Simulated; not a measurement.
in.yaml

```yaml
crystal:
  periodic: [false, false, false]
  atoms:
    - {symbol: O, position_ang: [0.000000, -0.068568, 0.004239]}
    - {symbol: H, position_ang: [0.000000, 0.573240, -0.833083]}
    - {symbol: H, position_ang: [0.000000, 0.515160, 0.765789]}
basis:
  gaussian: {orbitals: cc-pVTZ}
magnetization: {spin_polarized: false}
hamiltonian: {pseudopotentials: {relativity: scalar}}
correlation: {method: bccd, electrons: valence}
scf: {lower_state_search: off}
```

```sh
$ dft run in.yaml --threads 1 --pin off --events-out ev --progress --plain --max-ram 2393MiB
```

Log:

```
these checks for a lower state are left out or cut short: stability, starts, cluster_reference, orbital_swaps, neighbouring_geometries, increment
341 factors; integrals over basis functions are off by at most 6.8e-4 eV
mean field evaluation 1: about -2068.8591 eV, gradient 3.2e1 eV
mean field evaluation 2: about -2068.8593 eV, gradient 3.2e1 eV
mean field evaluation 4: about -2070.6403 eV, gradient 1.5e0 eV
mean field evaluation 8: about -2070.6494 eV, gradient 4.8e-5 eV
mean field -2070.64937116 eV, -76.0949608535 hartree, gradient 2.6e-6 eV, S^2 0.000000; 0 other end points of the search recorded, 0 dependent functions left out
1 core orbitals not correlated: weight in the atoms' cores, before any rotation towards them, 1.000 or more for the frozen orbitals, at most 0.000 for the correlated occupied ones
reference -2070.64937116 eV, -76.0949608535 hartree; 4, 4 occupied and 53, 53 virtual orbitals, 341 factors
second order -7.21848773 eV of doubles, -0.00000000 eV of singles
cycle   1  -7.20199519 eV  change    1.6e-2 eV  update   4.1e-2
cycle   2  -7.34157246 eV  change   -1.4e-1 eV  update   1.2e-2
cycle   3  -7.36294967 eV  change   -2.1e-2 eV  update   4.5e-3
cycle   4  -7.36222202 eV  change    7.3e-4 eV  update   9.0e-4
cycle   5  -7.36279320 eV  change   -5.7e-4 eV  update   3.5e-4
cycle   6  -7.36276229 eV  change    3.1e-5 eV  update   1.2e-4
cycle   7  -7.36278823 eV  change   -2.6e-5 eV  update   5.3e-5
cycle   8  -7.36276745 eV  change    2.1e-5 eV  update   1.5e-5
cycle   9  -7.36276401 eV  change    3.4e-6 eV  update   2.6e-6
Total energy: -2078.01213516 eV, -76.3655374400 hartree
Relativity: scalar
Checks for a lower state left out: stability, starts, cluster_reference, orbital_swaps, neighbouring_geometries, increment
```

Ran on 1 thread of Arm Neoverse V2, shared host: 0.45 s wall, 0.11 GiB peak host memory.
